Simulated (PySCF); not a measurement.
Static response to an electric field

Species: C2H4OP2.
SMILES with atom numbers: `[H]/[P:5]=[P:4]/[C:2]([CH3:1])=[O:3]` (hydrogens: H6, H7, H8 on C1; H9 on P5)

Geometry (GFN2-xTB, normal-mode sample at 300 K, Å), atoms numbered from 1 in this order:
```
atom  x, y, z in Å
C1    -1.5636    0.4218   -0.0751
C2    -0.2084   -0.3128    0.3440
O3    -0.0773   -1.0033    1.3215
P4     1.0853    0.2558   -0.7808
P5     2.7278   -0.6396    0.0687
H6    -1.3356    1.5076    0.1589
H7    -1.8840    0.4079   -1.1941
H8    -2.3554    0.1185    0.5549
H9     3.7580   -0.1436   -0.7836
```

Level: B3LYP/def2-SVPD (PySCF), static field, nuclei fixed, core orbitals frozen in the response. The polarisability tensor in these axes (au):

```
x   117.23 -13.25   1.06
y   -13.25  65.19 -10.24
z     1.06 -10.24  69.43
```

**Question.** Give the principal values, the mean and the anisotropy Δα = √{½[(α1 − α2)² + (α2 − α3)² + (α1 − α3)²]}.

**Answer.** Principal values 55.27, 75.93 and 120.64 au; mean 83.95 au = 12.44 Å³ = 13.84 × 10⁻⁴⁰ C²·m²/J; Δα = 57.88 au (69 % of the mean).

**Question.** What is the dipole moment, and where does it point?

**Answer.** (-0.30, 1.36, -1.61) D, 2.13 D in size, pointing from the negative to the positive side. Measured along this direction, the outermost atoms are O3 at the negative end and H7 at the positive end.

**Question.** Sum over states: ᾱ = Σ f/ω², ω in Eh. What share falls to these 5 lowest TDDFT singlets (eV, f)? 2.03, 0.0001; 2.76, 0.0007; 3.90, 0.1191; 4.69, 0.0007; 4.98, 0.0023.

**Answer.** They add up to 5.98 au, 7.1 % of the 83.95 au; the largest single term is 5.81 au, from the state at 3.90 eV. Terms in order: 0.02, 0.07, 5.81, 0.02, 0.07 au. Higher excitations give the rest. The strengths listed sum to 0.123.

**Question.** What would n − 1 = 2πNα be for an ideal gas of these molecules at 298.15 K and 1 atm, electronic part alone?

**Answer.** N = p/kT = 2.4615 × 10¹⁹ cm⁻³, so n − 1 = 2π × N × 12.44 × 10⁻²⁴ cm³ = 1924 × 10⁻⁶ at long wavelengths.

**Question.** Give the eigenvalues of the traceless quadrupole moment Θ = ½Σq(3rr − r²1), origin at the centre of nuclear charge.

**Answer.** -10.56, 1.16, 9.40 D·Å. The values depend on the origin, since the dipole doesn't vanish. The electronic extent ⟨r²⟩ about the same centre is 730 bohr², a root-mean-square distance of 1.94 Å for the 54 electrons.

**Question.** What molar refraction does this α imply?

**Answer.** Lorentz–Lorenz: R = (4π/3)N_A α = 2.5225 cm³/(mol·Å³) × 12.44 Å³ = 31.4 cm³/mol, in the limit of long wavelengths.

**Question.** Orientational against electronic polarisability at 298 K (dilute gas, rigid molecules)?

**Answer.** In Gaussian units μ²/3kT = 36.69 Å³ against 12.44 Å³, a ratio of 2.95; the Debye molar polarisation (4π/3)N_A(α + μ²/3kT) is 123.9 cm³/mol, leaving out the vibrational part.

This is a thermally displaced structure (GFN2-xTB, normal-mode sample at 300 K), isolated molecule.

Time and hardware: the TDDFT B3LYP/def2-SVPD run behind this (9 atoms in its input) needed 26 s on one thread (processor not recorded).
